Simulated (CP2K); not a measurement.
# PM3 run of C2H7Si (SMILES C[SiH]C)

Aim: the vertical ionisation energy of C2H7Si at PM3, from 2 runs. 

The calculation is run with CP2K 2026.2.

1 further run of the same task is left out (set aside as unsound or not needed). Runs told in other sessions of the task aren't counted.

## (1) The system as given

C2H7Si: 10 atoms, total charge 0, spin state doublet. As SMILES, `C[SiH]C`. Geometry: relaxed at PBE0-D4/def2-TZVP.

Bond lengths: C1–Si2 1.877 Å, Si2–C3 1.877 Å, C1–H4 1.095 Å, C1–H5 1.092 Å, C1–H6 1.092 Å, Si2–H7 1.495 Å, C3–H8 1.092 Å, C3–H9 1.092 Å, C3–H10 1.095 Å. Some angles: C1–Si2–C3 111.8°, C1–Si2–H7 110.2°, C3–Si2–H7 110.2°, Si2–C1–H4 110.5°, Si2–C1–H5 111.1°, Si2–C1–H6 111.0°, Si2–C3–H8 111.0°, Si2–C3–H9 111.1°, Si2–C3–H10 110.5°, H4–C1–H5 108.0°.

## (2) The energy at PM3

Input file calc.inp:

```
&GLOBAL
    PROJECT calc
    RUN_TYPE ENERGY
    PRINT_LEVEL MEDIUM
&END

&FORCE_EVAL
    METHOD Quickstep
    &DFT
        MULTIPLICITY 2
        LSD T
        &QS
            METHOD PM3
            EPS_DEFAULT 1.0E-10
            &SE
                &COULOMB
                    CUTOFF [angstrom] 50
                    RC_RANGE [angstrom] 0
                &END
                &EXCHANGE
                    CUTOFF [angstrom] 50
                    RC_RANGE [angstrom] 0
                &END
            &END
        &END
        &POISSON
            PERIODIC NONE
            POISSON_SOLVER ANALYTIC
        &END
        &SCF
            SCF_GUESS ATOMIC
            EPS_SCF 1.0E-06
            MAX_SCF 150
            &DIAGONALIZATION
                ALGORITHM STANDARD
            &END
            &MIXING
                METHOD DIRECT_P_MIXING
                ALPHA 0.4
            &END
        &END
        &PRINT
            &MOMENTS
                PERIODIC F
                REFERENCE COM
                MAX_MOMENT 1
            &END
            &MO ON
                ENERGIES T
                OCCUPATION_NUMBERS T
                NDIGITS 6
                &EACH
                    QS_SCF 0
                &END
                ADD_LAST NUMERIC
            &END
            &HIRSHFELD OFF
            &END
        &END
    &END
    &SUBSYS
        &CELL
            ABC 11.6 11.4 11.4
            PERIODIC NONE
        &END
        &COORD
            UNIT bohr
            C     -2.0131252     1.3776103    -1.6557780
            Si     1.0950963     1.2782108     0.0496998
            C      1.4078460    -1.6314006     2.0537544
            H     -2.2179716    -0.2715536    -2.8893912
            H     -2.1644923     3.0713719    -2.8241957
            H     -3.5887789     1.3755316    -0.3220093
            H      3.2259515     1.4210740    -1.7993972
            H     -0.0822031    -1.7102021     3.4804976
            H      3.2278412    -1.6716517     3.0246956
            H      1.2666834    -3.3353666     0.8874154
        &END
        &TOPOLOGY
            &CENTER_COORDINATES
            &END
        &END
    &END
&END
```

Run with:

```console
$ OMP_NUM_THREADS=1 cp2k.psmp calc.inp > calc.out
```

Log:

```text
CP2K| version string:                                       CP2K version 2026.2
[...]
 GLOBAL| Method name                                                        CP2K
[...]
 GLOBAL| Run type                                                         ENERGY
[...]
                             - Atoms:                                         10
[...]
                             - Spherical basis functions:                     19
[...]
 Number of electrons:                                                         10
[...]
     1 P_Mix/Diag. 0.40E+00    0.0     0.38083216       -10.2854989649 -1.03E+01
[...]
    18 DIIS/Diag.  0.30E-06    0.0     0.00000099       -15.3213088721 -4.93E-11
  *** SCF run converged in    18 steps ***
  Core-core repulsion energy [eV]:                            848.38497717992061
  Core Hamiltonian energy [eV]:                              -599.61709124689526
  Two-electron integral energy [eV]:                        -1331.36380567356264
  Electronic energy [eV]:                                   -1265.29899408367646
  Total energy [eV]:                                         -416.91401690375596
  Atomic reference energy [eV]:                               417.09800691929303
  Heat of formation [kcal/mol]:                                 4.24291089004878
[...]
 SE_DIPOLE| Moment [Debye]          0.45203550       0.60370201       0.07291677
 SE_DIPOLE| Derivative [a.u.]       0.00000000       0.00000000       0.00000000
 ENERGY| Total FORCE_EVAL ( QS ) energy [hartree]            -15.321308872106663
[...]
```

Run time: 0.28 s. Hardware: 1 thread of Arm Neoverse V1, shared host.

## (3) The singlet cation at the same level

Input file qs.inp:

```
&GLOBAL
  PROJECT qs
  RUN_TYPE ENERGY
  PRINT_LEVEL MEDIUM
&END GLOBAL
&FORCE_EVAL
  METHOD QUICKSTEP
  &DFT
    CHARGE 1
    MULTIPLICITY 1
    &QS
      METHOD PM3
      EPS_DEFAULT 1.0E-10
      &SE
        &COULOMB
          CUTOFF [angstrom] 50
          RC_RANGE [angstrom] 0
        &END COULOMB
        &EXCHANGE
          CUTOFF [angstrom] 50
          RC_RANGE [angstrom] 0
        &END EXCHANGE
      &END SE
    &END QS
    &POISSON
      PERIODIC NONE
      POISSON_SOLVER ANALYTIC
    &END POISSON
    &SCF
      SCF_GUESS ATOMIC
      EPS_SCF 1.0E-06
      MAX_SCF 150
      &DIAGONALIZATION
        ALGORITHM STANDARD
      &END DIAGONALIZATION
      &MIXING
        METHOD DIRECT_P_MIXING
        ALPHA 0.4
      &END MIXING
    &END SCF
    &PRINT
      &MOMENTS
        PERIODIC F
        REFERENCE COM
        MAX_MOMENT 1
      &END MOMENTS
      &MO ON
        ENERGIES T
        OCCUPATION_NUMBERS T
        NDIGITS 6
        &EACH
          QS_SCF 0
        &END EACH
        ADD_LAST NUMERIC
      &END MO
      &HIRSHFELD OFF
      &END HIRSHFELD
    &END PRINT
  &END DFT
  &SUBSYS
    &CELL
      ABC [angstrom] 11.6 11.4 11.4
      PERIODIC NONE
    &END CELL
    &COORD
      UNIT bohr
      C     -2.0131252     1.3776103    -1.6557780
      Si     1.0950963     1.2782108     0.0496998
      C      1.4078460    -1.6314006     2.0537544
      H     -2.2179716    -0.2715536    -2.8893912
      H     -2.1644923     3.0713719    -2.8241957
      H     -3.5887789     1.3755316    -0.3220093
      H      3.2259515     1.4210740    -1.7993972
      H     -0.0822031    -1.7102021     3.4804976
      H      3.2278412    -1.6716517     3.0246956
      H      1.2666834    -3.3353666     0.8874154
    &END COORD
    &TOPOLOGY
      &CENTER_COORDINATES
      &END CENTER_COORDINATES
    &END TOPOLOGY
  &END SUBSYS
&END FORCE_EVAL
```

Run with:

```console
$ OMP_NUM_THREADS=1 cp2k.psmp qs.inp > qs.out
```

Log:

```text
CP2K| version string:                                       CP2K version 2026.2
[...]
 GLOBAL| Method name                                                        CP2K
[...]
 GLOBAL| Run type                                                         ENERGY
[...]
                             - Atoms:                                         10
[...]
                             - Spherical basis functions:                     19
[...]
 Number of electrons:                                                         18
[...]
     1 P_Mix/Diag. 0.40E+00    0.0     0.75036537        -9.9354124764 -9.94E+00
[...]
    16 DIIS/Diag.  0.91E-07    0.0     0.00000017       -15.0336460730 -3.68E-12
  *** SCF run converged in    16 steps ***
  Core-core repulsion energy [eV]:                            848.38497717992061
  Core Hamiltonian energy [eV]:                              -580.03875642911123
  Two-electron integral energy [eV]:                        -1354.86506961228179
  Electronic energy [eV]:                                   -1257.47129123525201
  Total energy [eV]:                                         -409.08631405533151
  Atomic reference energy [eV]:                               417.09800691929303
  Heat of formation [kcal/mol]:                               184.75404114189695
[...]
 SE_DIPOLE| Moment [Debye]         -0.83545043      -1.89689303      -0.76815663
 SE_DIPOLE| Derivative [a.u.]       0.00000000       0.00000000       0.00000000
 ENERGY| Total FORCE_EVAL ( QS ) energy [hartree]            -15.033646072974950
[...]
```

It took 0.26 s on 1 thread of Arm Neoverse V1, shared host.

## (4) Outcome

At PM3:

```
                                          quantity           value
                      doublet C2H7Si: total energy    -15.32131 Eh
                     doublet C2H7Si: dipole moment          0.76 D
doublet C2H7Si: HOMO energy (highest over α and β)        -7.92 eV
                 doublet C2H7Si: heat of formation    4.2 kcal/mol
                      singlet cation: total energy    -15.03365 Eh
                       singlet cation: HOMO energy       -15.78 eV
                 singlet cation: heat of formation  184.8 kcal/mol
vertical ionisation energy (to the singlet cation)        7.828 eV
```

The vertical ionisation energy comes to 7.83 eV (755 kJ/mol). 
